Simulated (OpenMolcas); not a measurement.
# BH (SMILES [BH]), step by step

We compute a single-point energy (HF/6-31G**), then the energy (CASSCF(2,2)/6-31G**), then a single-point energy (CASPT2(2,2)/6-31G**), then the energy (SC-NEVPT2(2,2)/6-31G**), then the energy (MRCI(2,2)/6-31G**) of BH. 

Program for the calculation: OpenMolcas 26.06.

2 further runs of the same task are left out: 2 set aside as unsound or not needed.

### Step 1. Starting point

BH: 2 atoms, total charge 0, spin state singlet. As SMILES, `[BH]`. The B1–H2 distance was set to 1.849 Å, away from the relaxed value.

### Step 2. The energy at HF/6-31G(d,p) (spherical functions) (run 1)

The input, input.xyz:

```xyz
2

B      0.000000     0.000000    -0.616200
H      0.000000     0.000000     1.232400
```

The input, step1.inp:

```
* BH Hartree-Fock
&gateway
baslib = $CurrDir
coord = input.xyz
basis = 6-31Gss
group = NoSym
&seward
&scf
prorbitals = 1 1
```

The basis set 6-31G** is read from a file made from the Basis Set Exchange's data (not shown).

Launch:

```
export MOLCAS_MEM=1860
pymolcas step1.inp > step1.log
```

Log:

```text
--- Start Module: gateway ---
[...]
--- Stop Module: gateway /rc=_RC_ALL_IS_WELL_ ---
--- Start Module: seward ---
[...]
      Basis functions           19
--- Stop Module: seward /rc=_RC_ALL_IS_WELL_ ---
--- Start Module: scf ---
[...]
       Convergence after   7 Iterations
[...]
::    Total SCF energy                                -25.0565978965
[...]
      Total spin, S                                     0.0000000000
[...]
      Total electronic charge=    6.000000
      Total            charge=   -0.000000
[...]
      Dipole Moment (debye):
      Origin of the operator (angstrom)=    0.0000    0.0000   -0.4612
                   X=  4.4836E-16               Y= -6.5580E-16               Z= -6.6530E-01           Total=  6.6530E-01
      Quadrupole Moment (debye*angstrom):
[...]
--- Stop Module: scf /rc=_RC_ALL_IS_WELL_ ---
[...]
```

Wall time 2.1 s (1 thread of Intel Xeon Platinum 8259CL at 2.50GHz (Skylake/Cascade Lake), shared host); peak memory 0.37 GiB.

### Step 3. A single-point energy at CASSCF(2,2)/6-31G(d,p) (spherical functions) (run 2)

input.xyz is that of step 2.

The input, step2.inp:

```
&GATEWAY
 BasLib = $CurrDir
 Coord = input.xyz
 Basis = 6-31Gss
 Group = NoSym

&SEWARD

&RASSCF
 FileOrb = $CurrDir/step1.ScfOrb
 Spin = 1
 Nactel = 2 0 0
 Inactive = 2
 Ras2 = 2
 OrbListing = Nothing
```

The basis set 6-31G** is read from a file made from the Basis Set Exchange's data (not shown).

Launch:

```
export MOLCAS_MEM=1860
pymolcas step2.inp > step2.log
```

Log:

```text
--- Start Module: gateway ---
[...]
--- Stop Module: gateway /rc=_RC_ALL_IS_WELL_ ---
--- Start Module: seward ---
[...]
      Basis functions           19
--- Stop Module: seward /rc=_RC_ALL_IS_WELL_ ---
--- Start Module: rasscf ---
[...]
      Number of active orbitals                  2
[...]
      Spin quantum number                      0.0
[...]
      Active orbitals                            2
[...]
      Number of CSFs                             3
[...]
      Number of root(s) required                 1
[...]
      Convergence after 11 iterations
[...]
      printout of CI-coefficients larger than  0.05 for root  1
      energy=     -25.078141
      conf/sym  11     Coeff  Weight
             1  20   0.97826 0.95700
             3  02  -0.20737 0.04300
      Natural orbitals and occupation numbers for root  1
      sym 1:   1.913996   0.086004
      ************************************************************************************************************************
      *                                                    Final results                                                     *
[...]
::    RASSCF root number  1 Total energy:    -25.07814061
[...]
      Total electronic charge=    6.000000
      Total            charge=   -0.000000
[...]
      Dipole Moment (debye):
      Origin of the operator (angstrom)=    0.0000    0.0000   -0.4612
                   X=  8.2245E-15               Y=  3.4932E-14               Z= -9.1402E-01           Total=  9.1402E-01
      Quadrupole Moment (debye*angstrom):
[...]
--- Stop Module: rasscf /rc=_RC_ALL_IS_WELL_ ---
[...]
```

It took 2.2 s on 1 thread of Intel Xeon Platinum 8259CL at 2.50GHz (Skylake/Cascade Lake), shared host; peak memory 0.37 GiB.

### Step 4. A single-point energy at CASPT2(2,2)/6-31G(d,p) (spherical functions) (run 3)

input.xyz is that of step 3.

The input, step3.inp:

```
&GATEWAY
BasLib=$CurrDir
Coord=input.xyz
Basis=6-31Gss
Group=NoSym
&SEWARD
&RASSCF
FileOrb=$CurrDir/step2.RasOrb
Spin=1
Nactel=2 0 0
Inactive=2
Ras2=2
OrbListing=Nothing
&CASPT2
Imaginary=0.1
Frozen=1
```

The basis set 6-31G** is read from a file made from the Basis Set Exchange's data (not shown).

Launch:

```
export MOLCAS_MEM=1860
pymolcas step3.inp > step3.log
```

Log:

```text
--- Start Module: gateway ---
[...]
--- Stop Module: gateway /rc=_RC_ALL_IS_WELL_ ---
[...]
      Basis functions           19
[...]
--- Start Module: rasscf ---
[...]
      Number of active orbitals                  2
[...]
      Spin quantum number                      0.0
[...]
      Active orbitals                            2
[...]
      Number of CSFs                             3
[...]
      Number of root(s) required                 1
[...]
      Convergence after  4 iterations
[...]
      printout of CI-coefficients larger than  0.05 for root  1
      energy=     -25.078141
      conf/sym  11     Coeff  Weight
             1  20   0.97826 0.95700
             3  02  -0.20737 0.04300
      Natural orbitals and occupation numbers for root  1
      sym 1:   1.913997   0.086003
      ************************************************************************************************************************
      *                                                    Final results                                                     *
[...]
::    RASSCF root number  1 Total energy:    -25.07814061
[...]
      Total electronic charge=    6.000000
      Total            charge=   -0.000000
[...]
      Dipole Moment (debye):
      Origin of the operator (angstrom)=    0.0000    0.0000   -0.4612
                   X= -1.0322E-14               Y= -5.0238E-14               Z= -9.1399E-01           Total=  9.1399E-01
      Quadrupole Moment (debye*angstrom):
[...]
--- Stop Module: rasscf /rc=_RC_ALL_IS_WELL_ ---
--- Start Module: caspt2 ---
[...]
 ###    WARNING: User changed nr of frozen orbitals.                         ###
 ###############################################################################
[...]
      E2 (Variational):          -0.0485305794
      Total energy:             -25.1266711868
[...]
      Reference weight:           0.97245
[...]
::    CASPT2 Root  1     Total energy:    -25.12667119
[...]
--- Stop Module: caspt2 /rc=_RC_ALL_IS_WELL_ ---
[...]
```

Run time: 2.3 s. Hardware: 1 thread of Intel Xeon Platinum 8259CL at 2.50GHz (Skylake/Cascade Lake), shared host; peak memory 0.37 GiB.

### Step 5. The energy at SC-NEVPT2(2,2)/6-31G(d,p) (spherical functions) (run 4)

input.xyz is that of step 4.

The input, step4.input:

```
* BH NEVPT2
&GATEWAY
BASLIB = $CurrDir
COORD = input.xyz
BASIS = 6-31Gss
GROUP = NoSym
&SEWARD
&RASSCF
FILEORB = $CurrDir/step2.RasOrb
SPIN = 1
NACTEL = 2 0 0
INACTIVE = 2
RAS2 = 2
ORBLISTING = Nothing
&CASPT2
SC-NEVPT2
FROZEN = 1
```

The basis set 6-31G** is read from a file made from the Basis Set Exchange's data (not shown).

Launch:

```
export MOLCAS_MEM=1860
pymolcas step4.input > step4.log
```

Log:

```text
--- Start Module: gateway ---
[...]
--- Stop Module: gateway /rc=_RC_ALL_IS_WELL_ ---
[...]
      Basis functions           19
[...]
--- Start Module: rasscf ---
[...]
      Number of active orbitals                  2
[...]
      Spin quantum number                      0.0
[...]
      Active orbitals                            2
[...]
      Number of CSFs                             3
[...]
      Number of root(s) required                 1
[...]
      Convergence after  4 iterations
[...]
      printout of CI-coefficients larger than  0.05 for root  1
      energy=     -25.078141
      conf/sym  11     Coeff  Weight
             1  20   0.97826 0.95700
             3  02  -0.20737 0.04300
      Natural orbitals and occupation numbers for root  1
      sym 1:   1.913997   0.086003
      ************************************************************************************************************************
      *                                                    Final results                                                     *
[...]
::    RASSCF root number  1 Total energy:    -25.07814061
[...]
      Total electronic charge=    6.000000
      Total            charge=   -0.000000
[...]
      Dipole Moment (debye):
      Origin of the operator (angstrom)=    0.0000    0.0000   -0.4612
                   X= -1.0322E-14               Y= -5.0238E-14               Z= -9.1399E-01           Total=  9.1399E-01
      Quadrupole Moment (debye*angstrom):
[...]
--- Stop Module: rasscf /rc=_RC_ALL_IS_WELL_ ---
--- Start Module: caspt2 ---
[...]
 ###    WARNING: User changed nr of frozen orbitals.                         ###
 ###############################################################################
[...]
      E2 (Variational):          -0.0446220380
[...]
      E2 (Variational):          -0.0446191856
      Total energy:             -25.1227597931
[...]
      Reference weight:           0.97720
[...]
::    SC-NEVPT2 Root  1     Total energy:    -25.12275979
[...]
--- Stop Module: caspt2 /rc=_RC_ALL_IS_WELL_ ---
[...]
```

Run time: 2.1 s. Hardware: 1 thread of Intel Xeon Platinum 8259CL at 2.50GHz (Skylake/Cascade Lake), shared host; peak memory 0.37 GiB.

### Step 6. The energy at MRCI(2,2)/6-31G(d,p) (spherical functions) (run 5)

input.xyz is that of step 5.

The input, step5.input:

```
* BH MRCI

&GATEWAY
 BasLib=$CurrDir
 Coord=input.xyz
 Basis=6-31Gss
 Group=NoSym

&SEWARD

&RASSCF
 FileOrb=$CurrDir/step2.RasOrb
 Spin=1
 Nactel=2 0 0
 Inactive=2
 Ras2=2
 OrbListing=Nothing

&MOTRA
 LumOrb
 Frozen=1

&GUGA
 Electrons=4
 Spin=1
 Inactive=1
 Active=2
 CIAll=1

&MRCI
 SDCI
```

The basis set 6-31G** is read from a file made from the Basis Set Exchange's data (not shown).

Launch:

```
export MOLCAS_MEM=1860
pymolcas step5.input > step5.log
```

Log:

```text
--- Start Module: gateway ---
[...]
--- Stop Module: gateway /rc=_RC_ALL_IS_WELL_ ---
[...]
      Basis functions           19
[...]
      Number of active orbitals                  2
[...]
      Spin quantum number                      0.0
[...]
      Active orbitals                            2
[...]
      Number of CSFs                             3
[...]
      Number of root(s) required                 1
[...]
      Convergence after  4 iterations
[...]
      printout of CI-coefficients larger than  0.05 for root  1
      energy=     -25.078141
      conf/sym  11     Coeff  Weight
             1  20   0.97826 0.95700
             3  02  -0.20737 0.04300
      Natural orbitals and occupation numbers for root  1
      sym 1:   1.913997   0.086003
      ************************************************************************************************************************
      *                                                    Final results                                                     *
[...]
::    RASSCF root number  1 Total energy:    -25.07814061
[...]
      Dipole Moment (debye):
      Origin of the operator (angstrom)=    0.0000    0.0000   -0.4612
                   X= -1.0322E-14               Y= -5.0238E-14               Z= -9.1399E-01           Total=  9.1399E-01
      Quadrupole Moment (debye*angstrom):
[...]
      *** WARNING: Default frozen orbitals is overwritten by user input.
      *** Default values:   1
[...]
--- Start Module: guga ---
[...]
--- Stop Module: guga /rc=_RC_ALL_IS_WELL_ ---
--- Start Module: mrci ---
[...]
       (But an ACPF correction will be computed)
       USE THE DEFAULT ACPF G-VALUE GFAC=  0.50000000000000000
[...]
                      CI ENERGY:   -25.15030281
[...]
                ACPF CORRECTION:    -0.00305264
[...]
      Total electronic charge=    6.000000
      Total            charge=   -0.000000
[...]
     ACPF CORRECTION:     -0.00305264
[...]
  CI State   1     Total energy:    -25.15030281     QDav:     -0.00637495     QACPF:     -0.00305264
[...]
--- Stop Module: mrci /rc=_RC_ALL_IS_WELL_ ---
[...]
```

Wall time 2.4 s (1 thread of Intel Xeon Platinum 8259CL at 2.50GHz (Skylake/Cascade Lake), shared host); peak memory 0.37 GiB.

### Step 7. Outcome

```
                        quantity                                                                value
 run 1, HF/6-31G**: total energy                                                         -25.05660 Eh
run 1, HF/6-31G**: dipole moment                                                               0.67 D
  run 1, HF/6-31G**: HOMO energy                                                             -9.14 eV
  run 1, HF/6-31G**: LUMO energy                                                              1.60 eV
run 1, HF/6-31G**: HOMO–LUMO gap                                                             10.73 eV
      run 2, CASSCF(2,2)/6-31G**  no result (a known fault or a wrong state: its values are left out)
      run 3, CASPT2(2,2)/6-31G**  no result (a known fault or a wrong state: its values are left out)
   run 4, SC-NEVPT2(2,2)/6-31G**  no result (a known fault or a wrong state: its values are left out)
        run 5, MRCI(2,2)/6-31G**  no result (a known fault or a wrong state: its values are left out)
```

**Reading.** 4 of the 5 runs ended normally but are set aside, since settings or state are in doubt.
